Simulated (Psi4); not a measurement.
**LCCD/pcseg-0 (density fitting, density fitting for correlation) run of [C3H5]− (SMILES C=C[CH2-])**

What is the energy change on altering one bond length of [C3H5]− at LCCD/pcseg-0 (density fitting, density fitting for correlation)? 

The calculation is run with Psi4 1.11.

1 further run of the same task is left out (set aside as unsound or not needed).

### Step 1. The system as given

[C3H5]−: 8 atoms, total charge -1, spin state singlet. As SMILES, `C=C[CH2-]`. Geometry: relaxed at GFN2-xTB. This is one conformer, not always the lowest.

Bond lengths: C1–C2 1.373 Å, C2–C3 1.374 Å, C1–H4 1.084 Å, C1–H5 1.085 Å, C2–H6 1.100 Å, C3–H7 1.084 Å, C3–H8 1.085 Å. Angles: C1–C2–C3 129.8°, C1–C2–H6 115.1°, C3–C2–H6 115.1°, C2–C1–H4 122.0°, C2–C1–H5 121.9°, C2–C3–H7 122.0°, C2–C3–H8 121.9°, H4–C1–H5 116.1°, H7–C3–H8 116.1°.

### Step 2. Energy and gradient at LCCD/pcseg-0 (density fitting, density fitting for correlation)

File input.json:

```json
{
  "schema_name": "qcschema_input",
  "schema_version": 1,
  "molecule": {
    "schema_name": "qcschema_molecule",
    "schema_version": 2,
    "symbols": ["C", "C", "C", "H", "H", "H", "H", "H"],
    "geometry": [-0.8369975, 1.83840116, -1.23977372, 0.44378328, 0.41592872, 0.51321182, 0.50153331, -2.15887982, 0.84056908, -2.03818301, 0.98575674, -2.66296426, -0.69630739, 3.88344388, -1.28726254, 1.60158069, 1.50161417, 1.85408589, -0.57222797, -3.42989071, -0.35347327, 1.59681858, -3.03637414, 2.335607],
    "molecular_charge": -1,
    "molecular_multiplicity": 1,
    "fix_symmetry": "c1"
  },
  "driver": "gradient",
  "model": {
    "method": "lccd",
    "basis": "pcseg-0"
  },
  "keywords": {
    "freeze_core": true,
    "cc_type": "df",
    "scf_type": "df"
  }
}
```

The run is started by

```
$ psi4 --qcschema input.json -n 1 --memory 1600MB
```

stdout:

```text
[...]
  Running in c1 symmetry.
[...]
  Nuclear repulsion =   64.952743098338928
[...]
  Multiplicity = 1
[...]
  Nalpha       = 12
  Nbeta        = 12
[...]
    Number of basis functions: 37
[...]
   @DF-RHF iter   1:  -115.95315148041102   -5.75563e-01   1.27351e-02 DIIS/ADIIS
[...]
   @DF-RHF iter  14:  -116.08283485736976   -4.26326e-14   3.54565e-11 DIIS
[...]
    Orbital Energies [Eh]
    ---------------------
    Doubly Occupied:
       1A    -11.005537     2A    -10.931128     3A    -10.931059
       4A     -0.807803     5A     -0.649283     6A     -0.498781
       7A     -0.394025     8A     -0.342985     9A     -0.278973
      10A     -0.247713    11A     -0.188045    12A      0.007090
[...]
  @DF-RHF Final Energy:  -116.08283485736976
   => Energetics <=
    Nuclear Repulsion Energy =             64.9527430983389280
    One-Electron Energy =                -289.5346695735004801
    Two-Electron Energy =                 108.4990916177917768
    Total Energy =                       -116.0828348573697610
[...]
 Multipole Moments:
 ------------------------------------------------------------------------------------
     Multipole            Electronic (a.u.)      Nuclear  (a.u.)        Total (a.u.)
 ------------------------------------------------------------------------------------
 L = 1.  Multiply by 2.5417464519 to convert [e a0] to [Debye]
 Dipole X            :          0.3314815           -0.1257003            0.2057812
 Dipole Y            :          0.3115418           -0.1107663            0.2007755
 Dipole Z            :          0.3832159           -0.1323011            0.2509148
 Magnitude           :                                                    0.3815952
[...]
	Warning: cc_lambda option is changed to TRUE
	For this residual convergence, default PCG convergence is:     1.00e-07
[...]
	DF-MP2 Total Energy (a.u.)         :  -116.35345951951277
[...]
```

The result, in JSON:

```text
{
 "driver": "gradient",
 "model": {
  "method": "lccd",
  "basis": "pcseg-0"
 },
 "success": true,
 "return_result": [0.00709583974924799, -0.01852686191797792, 0.010614768949193998, -0.004187756493785333, -0.003484329127489083, -0.0045658719273959925, -0.00575238713596643, 0.019342554582280513, -0.009350048646411091, 0.0069403417130402545, 0.0056912067650986, 0.008163606361234255, -0.0006661200408513042, -0.010233014830582476, 0.00020608547388084597, -0.004496323129834057, -0.00421152407646197, -0.00521757203266171, 0.0065571224791360905, 0.007042049859585786, 0.007553362307576528, -0.0054907171409015465, 0.004379918745833988, -0.007404330485512922],
 "properties": {
  "calcinfo_nbasis": 37,
  "calcinfo_nmo": 37,
  "calcinfo_nalpha": 12,
  "calcinfo_nbeta": 12,
  "calcinfo_natom": 8,
  "nuclear_repulsion_energy": 64.95274309833893,
  "return_energy": -116.38414263438135,
  "return_gradient": [0.00709583974924799, -0.01852686191797792, 0.010614768949193998, -0.004187756493785333, -0.003484329127489083, -0.0045658719273959925, -0.00575238713596643, 0.019342554582280513, -0.009350048646411091, 0.0069403417130402545, 0.0056912067650986, 0.008163606361234255, -0.0006661200408513042, -0.010233014830582476, 0.00020608547388084597, -0.004496323129834057, -0.00421152407646197, -0.00521757203266171, 0.0065571224791360905, 0.007042049859585786, 0.007553362307576528, -0.0054907171409015465, 0.004379918745833988, -0.007404330485512922],
  "scf_one_electron_energy": -289.5346695735005,
  "scf_two_electron_energy": 108.49909161779178,
  "scf_dipole_moment": [0.20578116044448314, 0.2007755237000144, 0.2509147704368506],
  "scf_total_energy": -116.08283485736976,
  "scf_iterations": 14,
  "mp2_singles_energy": 0.0,
  "mp2_doubles_energy": -0.27062466214301384,
  "mp2_correlation_energy": -0.27062466214300684,
  "mp2_total_energy": -116.35345951951277
 }
}
```

Run time: 3.6 s. Hardware: 1 thread of Intel Xeon at 2.60GHz (Ice Lake), shared host; peak memory 0.61 GiB.

### Step 3. The distorted shape

File c3h5.xyz:

```xyz
8
C3H5
C     -0.510673     1.048089    -0.748793
C      0.234840     0.220100     0.271580
C      0.265400    -1.142430     0.444810
H     -1.146313     0.596889    -1.501913
H     -0.436223     2.130279    -0.773923
H      0.847520     0.794620     0.981140
H     -0.302810    -1.815020    -0.187050
H      0.845000    -1.606780     1.235950
```

File run.py:

```python
import psi4

psi4.set_memory(1600000000)
psi4.set_num_threads(1)
psi4.core.set_output_file('run.log', False)

with open('c3h5.xyz') as f:
    atoms = ''.join(f.readlines()[2:])
molecule = psi4.geometry('-1 1\n' + atoms + 'symmetry c1')

psi4.set_options({
    'basis': 'pcseg-0',
    'freeze_core': True,
    'cc_type': 'df',
    'scf_type': 'df',
})

e = psi4.gradient("lccd")
print('gradient / Eh bohr^-1')
print(e.np.round(6))
```

The run is started by

```
$ python run.py
```

run.log:

```text
[...]
  Running in c1 symmetry.
[...]
  Nuclear repulsion =   62.892274760590446
[...]
  Multiplicity = 1
[...]
  Nalpha       = 12
  Nbeta        = 12
[...]
    Number of basis functions: 37
[...]
   @DF-RHF iter   1:  -115.95725869914133   -7.93660e-01   1.19156e-02 ADIIS/DIIS
[...]
   @DF-RHF iter  14:  -116.07198836018102    4.26326e-14   7.12028e-11 DIIS
[...]
    Orbital Energies [Eh]
    ---------------------
    Doubly Occupied:
       1A    -11.026335     2A    -10.952958     3A    -10.935609
       4A     -0.792781     5A     -0.637310     6A     -0.507644
       7A     -0.388672     8A     -0.335919     9A     -0.279388
      10A     -0.250356    11A     -0.176126    12A      0.004691
[...]
  @DF-RHF Final Energy:  -116.07198836018102
   => Energetics <=
    Nuclear Repulsion Energy =             62.8922747605904462
    One-Electron Energy =                -285.3717129049325649
    Two-Electron Energy =                 106.4074497841610878
    Total Energy =                       -116.0719883601810238
[...]
 Multipole Moments:
 ------------------------------------------------------------------------------------
     Multipole            Electronic (a.u.)      Nuclear  (a.u.)        Total (a.u.)
 ------------------------------------------------------------------------------------
 L = 1.  Multiply by 2.5417464519 to convert [e a0] to [Debye]
 Dipole X            :          0.4618564           -0.1442728            0.3175836
 Dipole Y            :         -0.0033693           -0.0901391           -0.0935084
 Dipole Z            :          0.5771797           -0.1577211            0.4194586
 Magnitude           :                                                    0.5343676
[...]
	Warning: cc_lambda option is changed to TRUE
	For this residual convergence, default PCG convergence is:     1.00e-07
[...]
	DF-MP2 Total Energy (a.u.)         :  -116.34757615669938
[...]
```

Standard output:

```text
gradient / Eh bohr^-1
[[-0.034751  0.031271 -0.047107]
 [ 0.036481 -0.043562  0.050725]
 [-0.001991  0.008496 -0.003827]
 [ 0.00544   0.00826   0.006042]
 [-0.003241 -0.00909  -0.003085]
 [-0.00232  -0.006423 -0.002277]
 [ 0.00603   0.006909  0.007014]
 [-0.005648  0.004138 -0.007484]]
```

It took 5.1 s on 1 thread of Intel Xeon at 2.60GHz (Ice Lake), shared host; peak memory 0.6 GiB.

### Step 4. What came out

Level: LCCD/pcseg-0 (density fitting, density fitting for correlation), 3 core orbitals frozen.

```
                                                              quantity          value
                                             first shape: total energy  -116.38414 Eh
                      first shape: HOMO energy (Hartree–Fock orbitals)        0.19 eV
                      first shape: LUMO energy (Hartree–Fock orbitals)       11.44 eV
    first shape: HOMO–LUMO gap (to an unbound level, set by the basis)       11.24 eV
              first shape: correlation energy (3 core orbitals frozen)     -301.3 mEh
                                 first shape: largest force on an atom     1.157 eV/Å
                                         distorted shape: total energy  -116.37852 Eh
                  distorted shape: HOMO energy (Hartree–Fock orbitals)        0.13 eV
                  distorted shape: LUMO energy (Hartree–Fock orbitals)       11.39 eV
distorted shape: HOMO–LUMO gap (to an unbound level, set by the basis)       11.27 eV
          distorted shape: correlation energy (3 core orbitals frozen)     -306.5 mEh
                             distorted shape: largest force on an atom     3.917 eV/Å
     energy change with the C1–C2 bond stretched from 1.373 to 1.511 Å       0.153 eV
```

**Reading.** With the C1–C2 bond stretched from 1.373 to 1.511 Å the energy rises by 0.15 eV (14.8 kJ/mol). The first shape isn't relaxed at this level, so the change isn't measured from a minimum. The largest force (first shape) is 1.16 eV/Å: the shape isn't a stationary point for this species at this level. The HOMO (first shape) lies at positive energy, 0.19 eV: the electron is unbound at this level or held by a compact basis; values depend on the basis. The HOMO (distorted shape) lies at positive energy, 0.13 eV: the electron is unbound at this level or held by a compact basis; values depend on the basis.
